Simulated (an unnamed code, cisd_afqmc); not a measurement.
System: BeH, charge 0, doublet. BeH (SMILES [BeH], doublet).
B3LYP-D3(BJ)/def2-TZVP minimum from the unnamed code:
```
Be
H 1 1.3474
```
Charge 0, spin multiplicity 2.

Atomisation energy term by term, kcal/mol (programs: unnamed code, cisd_afqmc). UHF or UKS for unpaired electrons; spin-orbit terms are left out. Cores are frozen in correlated methods. No relativity. The Monte Carlo rows (phaseless AFQMC, CISD trial, step 0.005/hartree) carry one-sigma bars that omit the constraint's bias. Outlying blocks are dropped, and bars are widened where a walk drifts. Over all cases where full CI ran beside it in this data, AFQMC minus full CI had a median of +0.1 mEh and passed +0.4 mEh in a tenth of the cases. CBS(X,Y): correlation extrapolated as X^-3, Hartree-Fock from the larger set. A bracket is a step between two methods taken in the basis named. Full CI freezes restricted core orbitals, also for open shells; the composite that ends in it estimates full CI at the basis-set limit. Where a partner has so few electrons that a lower coupled-cluster level is exact, that level stands in. The restricted determinant of Be ([Be], singlet) is unstable towards broken spin symmetry in at least one set run.

```tsv
term	basis	kcal/mol
Hartree-Fock	def2-QZVPP	50.42
CCSD correlation	CBS(def2-TZVPP,def2-QZVPP)	-0.25
(T)	CBS(def2-TZVPP,def2-QZVPP)	0.39
FCI - CCSD(T)	def2-QZVPP	0.13
minus zero-point energy	B3LYP-D3(BJ)/def2-TZVP, harmonic	-2.91
sum: D0		47.8
```

The step beyond CCSD(T) by other levels: FCI in def2-SVP 0.11; AFQMC/CISD in def2-SVP 0.08 ± 0.02; FCI in def2-TZVPP 0.13; AFQMC/CISD in def2-TZVPP 0.09 ± 0.02; AFQMC/CISD in def2-QZVPP 0.07 ± 0.02 kcal/mol.
